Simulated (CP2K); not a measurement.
**BNH3Cl (SMILES NBCl) at PM6**

What is the vertical electron affinity of BNH3Cl at PM6? 

The calculation is run with CP2K 2026.2.

4 further runs of the same task are left out: 1 that didn't finish, 3 set aside as unsound or not needed. Runs told in other sessions of the task aren't counted.

### Step 1. The structure to begin with

The species is BNH3Cl (6 atoms), meant as a singlet with charge 0. As SMILES, `NBCl`. Geometry: relaxed at PBE0-D4/def2-TZVP.

Bond lengths: N1–B2 1.383 Å, B2–Cl3 1.768 Å, N1–H4 1.005 Å, N1–H5 1.006 Å, B2–H6 1.191 Å. Angles: N1–B2–Cl3 119.7°, N1–B2–H6 121.5°, Cl3–B2–H6 118.8°, B2–N1–H4 122.2°, B2–N1–H5 123.2°, H4–N1–H5 114.7°.

### Step 2. A single-point energy at PM6

molecule.inp

```
&GLOBAL
  PROJECT molecule
  RUN_TYPE ENERGY
  PRINT_LEVEL MEDIUM
&END GLOBAL

&FORCE_EVAL
  METHOD QS
  &DFT
    &QS
      METHOD PM6
      EPS_DEFAULT 1.0E-10
      &SE
        &COULOMB
          CUTOFF [angstrom] 50
          RC_RANGE [angstrom] 0
        &END COULOMB
        &EXCHANGE
          CUTOFF [angstrom] 50
          RC_RANGE [angstrom] 0
        &END EXCHANGE
      &END SE
    &END QS
    &POISSON
      PERIODIC NONE
      POISSON_SOLVER ANALYTIC
    &END POISSON
    &SCF
      SCF_GUESS ATOMIC
      EPS_SCF 1.0E-07
      MAX_SCF 50
      &OT
        MINIMIZER DIIS
        PRECONDITIONER FULL_ALL
      &END OT
      &OUTER_SCF
        EPS_SCF 1.0E-07
        MAX_SCF 10
      &END OUTER_SCF
    &END SCF
    &PRINT
      &MOMENTS
        PERIODIC F
        REFERENCE COM
        MAX_MOMENT 1
      &END MOMENTS
      &MO_CUBES
        NLUMO 5
        NHOMO -1
        WRITE_CUBE F
      &END MO_CUBES
      &HIRSHFELD OFF
      &END HIRSHFELD
    &END PRINT
  &END DFT
  &SUBSYS
    &CELL
      ABC 17.8 18.4 18.9
      PERIODIC NONE
    &END CELL
    &COORD
      SCALED T
      N    0.47636517   0.49937500   0.45752910
      B    0.51935393   0.49116304   0.51793651
      Cl   0.52835955   0.56443478   0.57784656
      H    0.46983708   0.45907609   0.42215344
      H    0.44923034   0.54569565   0.44534921
      H    0.55076966   0.43556522   0.53081481
    &END COORD
  &END SUBSYS
&END FORCE_EVAL
```

Run with:

```sh
OMP_NUM_THREADS=1 cp2k.psmp -i molecule.inp -o molecule.out
```

The log of the run:

```text
CP2K| version string:                                       CP2K version 2026.2
[...]
 GLOBAL| Method name                                                        CP2K
[...]
 GLOBAL| Run type                                                         ENERGY
[...]
                             - Atoms:                                          6
[...]
                             - Spherical basis functions:                     20
[...]
 Number of electrons:                                                         18
[...]
     1 OT DIIS     0.15E+00    0.0     0.32409148       -16.9672147484 -1.70E+01
[...]
    49 OT DIIS     0.15E+00    0.0     0.00000008       -19.5623044043 -1.88E-13
  *** SCF run converged in    49 steps ***
  Core-core repulsion energy [eV]:                            727.92252528789868
  Core Hamiltonian energy [eV]:                              -840.79825248534758
  Two-electron integral energy [eV]:                         -838.88329413257543
  Electronic energy [eV]:                                   -1260.23989955163529
  Total energy [eV]:                                         -532.31737426373672
  Atomic reference energy [eV]:                               529.95822479238711
  Heat of formation [kcal/mol]:                               -54.40328353701759
[...]
 SE_DIPOLE| Moment [Debye]          1.26896403       1.08544586       2.75778128
 SE_DIPOLE| Derivative [a.u.]       0.00000000       0.00000000       0.00000000
 *** WARNING in qs_scf_post_se.F:140 :: Printing of MO cube files not ***
 *** implemented for Semi-Empirical method.                           ***
 ENERGY| Total FORCE_EVAL ( QS ) energy [hartree]            -19.562304404282639
[...]
```

Wall time 0.48 s (1 thread of Arm Neoverse V2, shared host).

### Step 3. The doublet anion at the same level

job.inp

```
&GLOBAL
 PROJECT job
 RUN_TYPE ENERGY
 PRINT_LEVEL MEDIUM
&END

&FORCE_EVAL
 METHOD Quickstep
 &DFT
  CHARGE -1
  MULTIPLICITY 2
  UNRESTRICTED_KOHN_SHAM T
  &QS
   METHOD PM6
   EPS_DEFAULT 1.0E-10
   &SE
    &COULOMB
     CUTOFF [angstrom] 50
     RC_RANGE [angstrom] 0
    &END
    &EXCHANGE
     CUTOFF [angstrom] 50
     RC_RANGE [angstrom] 0
    &END
   &END
  &END
  &POISSON
   PERIODIC NONE
   POISSON_SOLVER ANALYTIC
  &END
  &SCF
   SCF_GUESS ATOMIC
   EPS_SCF 1.0E-07
   MAX_SCF 50
   &OT
    MINIMIZER DIIS
    PRECONDITIONER FULL_ALL
   &END
   &OUTER_SCF
    EPS_SCF 1.0E-07
    MAX_SCF 10
   &END
  &END
  ! extra output
  &PRINT
   &MOMENTS
    PERIODIC F
    REFERENCE COM
    MAX_MOMENT 1
   &END
   &MO_CUBES
    NLUMO 5
    NHOMO -1
    WRITE_CUBE F
   &END
   &HIRSHFELD OFF
   &END
  &END
 &END
 ! atoms, cell and kinds
 &SUBSYS
  ! box in angstrom
  &CELL
   ABC 17.8 18.4 18.9
   PERIODIC NONE
  &END
  &COORD
   SCALED T
   N    0.47636517   0.49937500   0.45752910
   B    0.51935393   0.49116304   0.51793651
   Cl   0.52835955   0.56443478   0.57784656
   H    0.46983708   0.45907609   0.42215344
   H    0.44923034   0.54569565   0.44534921
   H    0.55076966   0.43556522   0.53081481
  &END
 &END
&END
```

Run with:

```sh
OMP_NUM_THREADS=1 cp2k.psmp -i job.inp > job.out 2>&1
```

The log of the run:

```text
CP2K| version string:                                       CP2K version 2026.2
[...]
 GLOBAL| Method name                                                        CP2K
[...]
 GLOBAL| Run type                                                         ENERGY
[...]
                             - Atoms:                                          6
[...]
                             - Spherical basis functions:                     20
[...]
 Number of electrons:                                                         10
[...]
     1 OT DIIS     0.15E+00    0.0     0.16867081       -16.9424001375 -1.69E+01
[...]
    12 OT DIIS     0.15E+00    0.0     0.00000006       -19.5399058951 -5.12E-10
  *** SCF run converged in    12 steps ***
  Core-core repulsion energy [eV]:                            727.92252528789868
  Core Hamiltonian energy [eV]:                              -865.27827092222822
  Two-electron integral energy [eV]:                         -788.70426839889217
  Electronic energy [eV]:                                   -1259.63040512167436
  Total energy [eV]:                                         -531.70787983377568
  Atomic reference energy [eV]:                               529.95822479238711
  Heat of formation [kcal/mol]:                               -40.34800696802742
[...]
 SE_DIPOLE| Moment [Debye]          1.66876992       0.01776902       2.71896967
 SE_DIPOLE| Derivative [a.u.]       0.00000000       0.00000000       0.00000000
 *** WARNING in qs_scf_post_se.F:140 :: Printing of MO cube files not ***
 *** implemented for Semi-Empirical method.                           ***
 ENERGY| Total FORCE_EVAL ( QS ) energy [hartree]            -19.539905895144919
[...]
```

Run time: 2 s. Hardware: 1 thread of Arm Neoverse V2, shared host.

### Step 4. Results

Level: PM6.

```
                                         quantity           value
                     singlet BNH3Cl: total energy    -19.56230 Eh
                    singlet BNH3Cl: dipole moment          3.22 D
                singlet BNH3Cl: heat of formation  -54.4 kcal/mol
                      doublet anion: total energy    -19.53991 Eh
                 doublet anion: heat of formation  -40.3 kcal/mol
vertical electron affinity (to the doublet anion)       -0.609 eV
```

In words: The anion lies 0.61 eV (58.8 kJ/mol) above the neutral: the electron isn't bound at this level.
